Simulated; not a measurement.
# Abstraction of F: CH3FO + C2H2F → CH3O + C2H2F2

Species: CH3FO `OCF`, singlet; C2H2F `C=[C]F`, doublet; CH3O (hydroxymethyl radical) `[CH2]O`, doublet; C2H2F2 (vinylidene fluoride) `C=C(F)F`, singlet. A radical takes F: the energy is the difference in strength between two C–F bonds in different surroundings.

Shapes, held fixed at every level: PBE0-D4/def2-TZVP. Flexible molecules stand in one conformer, not always the lowest. Programs: an electronic-structure code. The zero-point and thermal change to 298 K, harmonic and unscaled (PBE0-D4/def2-TZVP), is -4.3 kJ/mol.

```tsv
level	kind	ΔH(298 K) (kJ/mol)	core time (sum over the molecules)
HF/def2-SVP	Hartree–Fock	-36.6	–
SPW92/def2-TZVPP	LDA	-65.8	5.6 s
PBE-D4/def2-TZVPP	GGA	-56.7	12 s
B3LYP-D4/def2-TZVPP	global hybrid	-56.2	16 s
r2SCAN0-D4/def2-TZVPP	global hybrid	-57.6	19 s
wB97M-V/def2-TZVPP	range-separated hybrid	-60.8	39 s
wB97X-V/def2-TZVPP	range-separated hybrid	-57.4	31 s
B2PLYP/def2-TZVPP	double hybrid	-55.2	20 s
```

B2PLYP/def2-TZVPP gives ΔH(298 K) = -55.2 kJ/mol; the levels span -65.8 to -36.6. The median of the levels is -57.1. No measured value is set beside it here. Spin contamination: C2H2F (⟨S²⟩ up to 0.93). Open shells run unrestricted unless RO is named. Core time is wall time times threads, on shared x86 and Arm servers, and rough.

Timing: 36 timed runs behind this (inputs of 5 to 6 atoms) took 0.45 to 80 s of wall time each (median 2.2 s), on 2 threads (processor not recorded). Of these: PBE-D4/def2-TZVPP single point (4 runs), 0.85 to 2.6 s each; PBE0-D4/def2-TZVP vibrational analysis (4 runs), 20 to 80 s each. Each time covers all that its run computed. The program was a development build.
